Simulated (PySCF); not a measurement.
2-Oxetanone, 4-methylene-, C₄H₄O₂, SMILES C=C1CC(=O)O1, point group Cs.

Level: PBE0/pcSseg-1 in PySCF (density fitting, grid level 2); geometry and Hessian at that level, cubic constants and property derivatives from steps of ±0.6 along each species' dimensionless normal coordinates, second-order vibrational perturbation theory. The parent has the commonest isotopes.

Equilibrium geometry (Å):

```
atom        x        y        z
  C1  -1.7721  -0.1430   0.2367
  C2  -0.4561  -0.1830   0.1932
  C3   0.7171   0.7292  -0.0122
  C4   1.4999  -0.5586   0.1834
  O5   2.6209  -0.9315   0.2053
  O6   0.3537  -1.3124   0.3601
  H7  -2.2909   0.7986   0.0914
  H8  -2.3497  -1.0443   0.4170
  H9   0.8907   1.4865   0.7585
 H10   0.8222   1.1772  -1.0051
```

Task: Give the equilibrium and ground-state rotational constants (MHz) of parent; ²H at 9.

Result: 
```
species     Ae      Be      Ce     A0      B0      C0  Δ0 (u Å²)  harmonic ZPE (cm⁻¹)
 parent  12305  2806.7  2319.3  12207  2793.2  2307.1     -3.281                16035
²H at 9  11198  2795.3  2284.5  11111  2781.9  2272.5     -4.755                15333
```

Δ0 = Ic − Ia − Ib from the ground-state constants.

Task: How is the parent's vibrational correction B0 − Be made up?

Result: 
| axis | harmonic | Coriolis | cubic | total (MHz) |
| --- | --- | --- | --- | --- |
| a | 18.5 | -24.4 | -92.4 | -98.3 |
| b | 2 | -1.87 | -13.6 | -13.4 |
| c | 0.708 | -0.528 | -12.4 | -12.2 |

Task: And its quartic centrifugal distortion constants from the harmonic force field?

Result: Asymmetric top, A reduction, Ir representation: ΔJ = 0.148 kHz, ΔJK = 1.1 kHz, ΔK = 7.2 kHz, δJ = 0.0274 kHz, δK = 0.836 kHz.

A mode lies under 250 cm⁻¹, where this perturbation treatment is rough.

Timing: the PySCF run behind this (10 atoms in its input) took 25 min on one thread of Intel Xeon Platinum 8488C, with a peak memory of 0.66 GiB. The host was shared, so the time is rough.
